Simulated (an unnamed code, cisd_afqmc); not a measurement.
Species: HS, charge 0, doublet. HS (SMILES [SH], doublet).
wB97X-D3(BJ)/def2-SVP geometry:
```
S
H 1 1.3508
```
Charge 0, spin multiplicity 2.

Total energies in cc-pV(T+d)Z, 7 correlated electrons, 5 frozen orbitals. UHF or UKS for unpaired electrons; spin-orbit terms are left out. Cores are frozen in correlated methods. No relativity. AFQMC is phaseless with a CISD trial state; ± is one standard error, without the phaseless bias. Outlying blocks are dropped, and bars are widened where a walk drifts. Over all cases where full CI ran beside it in this data, AFQMC minus full CI had a median of +0.1 mEh and passed +0.4 mEh in a tenth of the cases.

```
method         program         energy (Eh)  minus AFQMC/CISD (mEh)
----------  ----------  ------------------  ----------------------
HF             unnamed          -398.10602             183.7 ± 0.1
MP2            unnamed          -398.25753              32.2 ± 0.1
CCSD           unnamed          -398.28273               7.0 ± 0.1
CCSD(T)        unnamed          -398.28899               0.7 ± 0.1
AFQMC/CISD  cisd_afqmc  -398.2897 ± 0.0001                     0.0
```

The unnamed code is a quantum-chemistry and plane-wave program.
